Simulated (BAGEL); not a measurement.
# ROHF/6-31G(d) (density fitting with qzvpp-jkfit, spherical functions) run of C2H2NO2 (SMILES [N]=COC=O)

What is the vertical doublet–quartet gap of C2H2NO2 at ROHF/6-31G* (density fitting with qzvpp-jkfit, spherical functions)? 

The calculation is run with BAGEL 1.2.2.

## 1. The molecule

C2H2NO2 has 7 atoms, charge 0, and is taken as a doublet. SMILES: `[N]=COC=O`. The shape is that of a GFN2-xTB optimisation. This is one conformer, not always the lowest.

Bond lengths: N1–C2 1.219 Å, C2–O3 1.394 Å, O3–C4 1.329 Å, C4–O5 1.190 Å, C2–H6 1.097 Å, C4–H7 1.103 Å. Angles: N1–C2–O3 126.6°, C2–O3–C4 113.6°, O3–C4–O5 125.4°, N1–C2–H6 125.0°, O3–C2–H6 108.4°, O3–C4–H7 109.0°, O5–C4–H7 125.6°. A long bond or contact: N1–O5 2.395 Å.

## 2. A single-point energy at ROHF/6-31G(d) (density fitting with qzvpp-jkfit, spherical functions)

The input, job.json:

```json
{ "bagel" : [

{
  "title" : "molecule",
  "basis" : "6-31gs.json",
  "df_basis" : "qzvpp-jkfit",
  "angstrom" : true,
  "geometry" : [
    { "atom" : "N", "xyz" : [      -0.776530,      -0.017950,       1.511870 ] },
    { "atom" : "C", "xyz" : [       0.248630,      -0.454230,       1.016900 ] },
    { "atom" : "O", "xyz" : [       0.668120,      -0.293220,      -0.302530 ] },
    { "atom" : "C", "xyz" : [      -0.173900,       0.419420,      -1.044620 ] },
    { "atom" : "O", "xyz" : [      -1.197220,       0.892060,      -0.663580 ] },
    { "atom" : "H", "xyz" : [       1.002060,      -1.047160,       1.549700 ] },
    { "atom" : "H", "xyz" : [       0.228840,       0.501080,      -2.067730 ] }
  ]
},

{ "title" : "rohf", "nopen" : 1 },

{ "title" : "print", "file" : "orbitals.molden", "orbitals" : true }

]}
```

The basis set 6-31G* is read from a file made from the Basis Set Exchange's data (not shown).

Started as:

```
$ BAGEL_NUM_THREADS=1 BAGEL job.json > job.out
```

Log:

```text
* using 1 threads per process

  ===============================================================
  ===============================================================

  *** Geometry ***

  { "atom" : "N", "xyz" : [     -1.467429,     -0.033921,      2.857020 ] },
  { "atom" : "C", "xyz" : [      0.469843,     -0.858370,      1.921662 ] },
  { "atom" : "O", "xyz" : [      1.262564,     -0.554105,     -0.571699 ] },
  { "atom" : "C", "xyz" : [     -0.328623,      0.792589,     -1.974046 ] },
  { "atom" : "O", "xyz" : [     -2.262418,      1.685749,     -1.253984 ] },
  { "atom" : "H", "xyz" : [      1.893619,     -1.978846,      2.928509 ] },
  { "atom" : "H", "xyz" : [      0.432445,      0.946904,     -3.907443 ] },

  Number of auxiliary basis functions:      417

  Since a DF basis is specified, we compute 2- and 3-index integrals:
    o Being stored without compression. Storage requirement is 0.018 GB

  Number of basis functions:       74
  Number of electrons      :       37

    * METHOD: MOLECULE                             0.14

  *** Open-shell HF ***

  === Nuclear Repulsion ===
   161.7101177029

      * DIIS with orbital gradients will be used.

  === ROHF iteration (6-31gs.json) ===
      0       -280.68302671          0.05254167           0.06
      1       -280.84812928          0.04054684           0.06
      2       -280.91924852          0.03050386           0.06
      3       -281.00507860          0.00302647           0.06
      4       -281.00733813          0.00172417           0.06
      5       -281.00825915          0.00047874           0.06
      6       -281.00848479          0.00019893           0.06
      7       -281.00854778          0.00011866           0.06
      8       -281.00856377          0.00007564           0.06
      9       -281.00857112          0.00004533           0.06
     10       -281.00857279          0.00002491           0.06
     11       -281.00857160          0.00000840           0.06
     12       -281.00857077          0.00000451           0.06
     13       -281.00857089          0.00000192           0.06
     14       -281.00857092          0.00000071           0.06
     15       -281.00857101          0.00000041           0.06
     16       -281.00857103          0.00000025           0.06
     17       -281.00857104          0.00000016           0.06
     18       -281.00857105          0.00000011           0.06
     19       -281.00857104          0.00000007           0.06
     20       -281.00857104          0.00000003           0.06
     21       -281.00857104          0.00000001           0.06
     22       -281.00857104          0.00000001           0.06
    * SCF iteration converged.

    * S^2 (ROHF) is 0.7500

    * Permanent dipole moment:
           (   -1.271889,     0.574564,     0.506400) a.u.

    * METHOD: ROHF                                 1.48

    * METHOD: PRINT                                0.01

  ===============================================================
```

It took 1.8 s on 1 thread of Arm Neoverse V2, shared host; peak memory 0.091 GiB.

## 3. The quartet, same level

The input, hf.json:

```json
{ "bagel" : [

{
  "title" : "molecule",
  "basis" : "6-31gs.json",
  "df_basis" : "qzvpp-jkfit",
  "angstrom" : "true",
  "geometry" : [
    { "atom" : "N", "xyz" : [   -0.776530,   -0.017950,    1.511870 ] },
    { "atom" : "C", "xyz" : [    0.248630,   -0.454230,    1.016900 ] },
    { "atom" : "O", "xyz" : [    0.668120,   -0.293220,   -0.302530 ] },
    { "atom" : "C", "xyz" : [   -0.173900,    0.419420,   -1.044620 ] },
    { "atom" : "O", "xyz" : [   -1.197220,    0.892060,   -0.663580 ] },
    { "atom" : "H", "xyz" : [    1.002060,   -1.047160,    1.549700 ] },
    { "atom" : "H", "xyz" : [    0.228840,    0.501080,   -2.067730 ] }
  ]
},
{ "title" : "rohf", "nopen" : 3 },
{ "title" : "print", "file" : "orbitals.molden", "orbitals" : "true" }

]}
```

The basis set 6-31G* is read from a file made from the Basis Set Exchange's data (not shown).

Started as:

```
$ BAGEL_NUM_THREADS=1 BAGEL hf.json > hf.out
```

Log:

```text
* using 1 threads per process

  ===============================================================
  ===============================================================

  *** Geometry ***

  { "atom" : "N", "xyz" : [     -1.467429,     -0.033921,      2.857020 ] },
  { "atom" : "C", "xyz" : [      0.469843,     -0.858370,      1.921662 ] },
  { "atom" : "O", "xyz" : [      1.262564,     -0.554105,     -0.571699 ] },
  { "atom" : "C", "xyz" : [     -0.328623,      0.792589,     -1.974046 ] },
  { "atom" : "O", "xyz" : [     -2.262418,      1.685749,     -1.253984 ] },
  { "atom" : "H", "xyz" : [      1.893619,     -1.978846,      2.928509 ] },
  { "atom" : "H", "xyz" : [      0.432445,      0.946904,     -3.907443 ] },

  Number of auxiliary basis functions:      417

  Since a DF basis is specified, we compute 2- and 3-index integrals:
    o Being stored without compression. Storage requirement is 0.018 GB

  Number of basis functions:       74
  Number of electrons      :       37

    * METHOD: MOLECULE                             0.14

  *** Open-shell HF ***

  === Nuclear Repulsion ===
   161.7101177029

      * DIIS with orbital gradients will be used.

  === ROHF iteration (6-31gs.json) ===
      0       -280.51692591          0.04279489           0.06
      1       -280.63940876          0.03529935           0.06
      2       -280.70235255          0.02720556           0.06
      3       -280.79842128          0.00468700           0.06
      4       -280.81672132          0.00362039           0.06
      5       -280.83367283          0.00230578           0.06
      6       -280.83857403          0.00087059           0.06
      7       -280.83928617          0.00035948           0.06
      8       -280.83940497          0.00021210           0.06
      9       -280.83939431          0.00012185           0.06
     10       -280.83942935          0.00005696           0.06
     11       -280.83942503          0.00003844           0.06
     12       -280.83942845          0.00002817           0.06
     13       -280.83943000          0.00001709           0.06
     14       -280.83943036          0.00000837           0.06
     15       -280.83943049          0.00000348           0.06
     16       -280.83942999          0.00000165           0.06
     17       -280.83942980          0.00000069           0.06
     18       -280.83942963          0.00000036           0.06
     19       -280.83942961          0.00000024           0.06
     20       -280.83942961          0.00000017           0.06
     21       -280.83942961          0.00000014           0.06
     22       -280.83942961          0.00000011           0.06
     23       -280.83942961          0.00000008           0.06
     24       -280.83942961          0.00000005           0.06
     25       -280.83942961          0.00000002           0.06
     26       -280.83942961          0.00000001           0.06
     27       -280.83942961          0.00000001           0.06
    * SCF iteration converged.

    * S^2 (ROHF) is 3.7500

    * Permanent dipole moment:
           (   -1.052262,     0.496849,     0.348550) a.u.

    * METHOD: ROHF                                 1.82

    * METHOD: PRINT                                0.01

  ===============================================================
```

Wall time 2.1 s (1 thread of Arm Neoverse V2, shared host); peak memory 0.091 GiB.

## 4. Outcome

Level: ROHF/6-31G* (density fitting with qzvpp-jkfit, spherical functions).

| quantity | value |
| --- | --- |
| doublet: total energy | -281.00857 Eh |
| doublet: dipole moment | 3.77 D |
| doublet: ⟨S²⟩ | 0.750 |
| quartet: total energy | -280.83943 Eh |
| quartet: dipole moment | 3.09 D |
| quartet: ⟨S²⟩ | 3.750 |
| vertical energy of the quartet above the doublet | 4.603 eV |

What this shows: At this shape the quartet lies 4.60 eV (444 kJ/mol) above the doublet.
